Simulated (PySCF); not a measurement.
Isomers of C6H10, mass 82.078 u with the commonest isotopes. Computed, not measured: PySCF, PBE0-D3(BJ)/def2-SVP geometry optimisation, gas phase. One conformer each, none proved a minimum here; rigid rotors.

**Question.** Order these by radius of gyration √(Σ m r²/M), largest first.
A. `CC(C)=C1CC1`
B. `[CH2:1]=[CH:2][CH2:3][C:4](=[CH2:5])[CH3:6]` with C1–C2–C3–C4 118°, C2–C3–C4–C5 113° (2-methyl-1,4-pentadiene)
C. `[CH2:1]1[CH2:2][CH:3]1[CH:4]1[CH2:5][CH2:6]1` with C2–C3–C4–C5 109° (bicyclopropyl)
D. spirohexane (`C1CC2(C1)CC2`)

**Answer.** B (1.885 Å), A (1.811 Å), C (1.791 Å), D (1.611 Å).

**Question.** Order these by rotational constant A, smallest first.
A. `[CH2:1]1[CH2:2][CH:3]1[CH:4]1[CH2:5][CH2:6]1` with C2–C3–C4–C5 109°
B. `[CH2:1]=[CH:2][CH2:3][C:4](=[CH2:5])[CH3:6]` with C1–C2–C3–C4 118°, C2–C3–C4–C5 113°
C. `CC(C)=C1CC1`
D. `C1CC2(C1)CC2` (spirohexane)

**Answer.** C (6084 MHz), B (6755 MHz), D (7229 MHz), A (9232 MHz).

**Question.** Order these by rotational constant B, largest first.
A. `[CH2:1]=[CH:2][CH2:3][C:4](=[CH2:5])[CH3:6]` with C1–C2–C3–C4 118°, C2–C3–C4–C5 113°
B. `CC(C)=C1CC1`
C. `[CH2:1]1[CH2:2][CH:3]1[CH:4]1[CH2:5][CH2:6]1` with C2–C3–C4–C5 109° (bicyclopropyl)
D. spirohexane (`C1CC2(C1)CC2`)

**Answer.** D (2983 MHz), B (2622 MHz), C (2262 MHz), A (2180 MHz).

```
      SMILES  point group  Ia (u·Å²)  Ib (u·Å²)  Ic (u·Å²)      κ  μa (D)  μb (D)  μc (D)
 CC(C)=C1CC1          C2v      83.06     192.76     262.73  -0.66    0.24    0.00    0.00
  C=CCC(=C)C           C1      74.81     231.87     276.41  -0.86    0.14    0.22    0.11
  C1CC1C1CC1          C2h      54.74     223.38     248.67  -0.94    0.00    0.00    0.00
C1CC2(C1)CC2           Cs      69.91     169.42     186.88  -0.88    0.14    0.00    0.01
 CC(C)C1=CC1           C1      83.64     191.81     249.34  -0.70    0.87    0.24    0.00
```

Run times: 5 timed runs behind this (PBE0-D3(BJ)/def2-SVP geometry optimisation; inputs of 16 atoms) needed 23 to 75 s of wall time each (median 32 s), on one thread of various AMD EPYC, Arm Neoverse and Intel Xeon processors. The hosts were shared with other jobs, which can slow a run.
